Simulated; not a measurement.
## Abstraction of F: C3H5F + SiH2(CH3) → C3H5 + SiH2(CH3)F

Species: C3H5F `FC1CC1`, singlet; SiH2(CH3), doublet; C3H5 (cyclopropyl) `[CH]1CC1`, doublet; SiH2(CH3)F, singlet. A radical takes F: the energy is the difference in strength between the C–F bond broken and the Si–F bond made.

Shapes, held fixed at every level: PBE0-D4/def2-TZVP. Programs: an electronic-structure code. The zero-point and thermal change to 298 K, harmonic and unscaled (PBE0-D4/def2-TZVP), is -4.2 kJ/mol.

```tsv
level	kind	ΔH(298 K) (kJ/mol)	less CCSD(T)/CBS estimate
HF/def2-SVP	Hartree–Fock	-142.4	+7.5
HF/def2-TZVPP	Hartree–Fock	-168.6	-18.7
PBE0-D4/def2-TZVPP	global hybrid	-130.9	+19.0
r2SCAN0-D4/def2-TZVPP	global hybrid	-148.5	+1.4
wB97X-V/def2-TZVPP	range-separated hybrid	-140.4	+9.5
CCSD(T)/def2-TZVPP	coupled cluster or CI	-142.6	+7.3
CCSD/def2-TZVPP	coupled cluster or CI	-146.6	+3.3
CCSD(T)/CBS estimate	coupled cluster or CI	-149.9	0.0
```

The highest level, CCSD(T)/CBS estimate, gives ΔH(298 K) = -149.9 kJ/mol; the levels span -168.6 to -130.9. The column of differences is taken from that level and isn't an error. No measured value is set beside it here. Open shells run unrestricted unless RO is named. The CBS estimate extrapolates MP2 from def2-TZVPP and def2-QZVPP and adds CCSD(T) − MP2 in the triple-zeta set, cores frozen.

Cost: 24 of the runs behind this (inputs of 7 to 9 atoms) needed 1.7 to 69 s of wall time each (median 5 s), on 2 threads of AMD EPYC 7R13 (where recorded), plus one NVIDIA H100 GPU for one of the runs. Some hosts and some GPUs were shared, and the program was a development build.
